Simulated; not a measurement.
Job for the program: R-PBE/def2-TZVPPD on CH4 (SMILES C). Files ending in .json are basis or fitting sets from the Basis Set Exchange.

Input:
```yaml
crystal:
  periodic: [false, false, false]
  atoms:
    - {symbol: C, position_ang: [0.03190326, 0.02945807, -0.07735461]}
    - {symbol: H, position_ang: [-0.97734099, -0.28654657, 0.18376286]}
    - {symbol: H, position_ang: [0.26346853, 0.96972907, 0.42142123]}
    - {symbol: H, position_ang: [0.74163091, -0.73660622, 0.23239895]}
    - {symbol: H, position_ang: [0.09864521, 0.16842008, -1.15532657]}
basis:
  gaussian:
    orbitals: def2-TZVPPD.json
hamiltonian:
  xc: {name: PBE}
scf: {lower_state_search: off}
```

Program output:

```
WARN dft: RAYON_NUM_THREADS=1 ignored (pool sized by the plan → 1); use --threads N
Functional definition: PBE
these checks for a lower state are left out or cut short: stability, starts, cluster_reference, orbital_swaps, neighbouring_geometries, increment
integrals: 0.01 GiB planned
410 factors; their error is unknown
mean field: 0.20 GiB planned
mean field evaluation 1: about -1093.6228 eV, gradient 5.8e1 eV
mean field evaluation 2: about -1085.4221 eV, gradient 7.3e1 eV
mean field evaluation 4: about -1101.1081 eV, gradient 2.4e-1 eV
mean field evaluation 8: about -1101.0898 eV, gradient 4.6e-3 eV
mean field -1101.08983749 eV, -40.4643051821 hartree, gradient 6.2e-6 eV, S^2 0.000000; 0 other end points of the search recorded, 0 dependent functions left out
reference -1101.08986856 eV, -40.4643063242 hartree; 5, 5 occupied and 100, 100 virtual orbitals, 410 factors
Total energy: -1101.08986856 eV, -40.4643063242 hartree
Checks for a lower state left out: stability, starts, cluster_reference, orbital_swaps, neighbouring_geometries, increment
```

Self-consistency was reached.

Cost: very roughly 0.6 core-seconds.
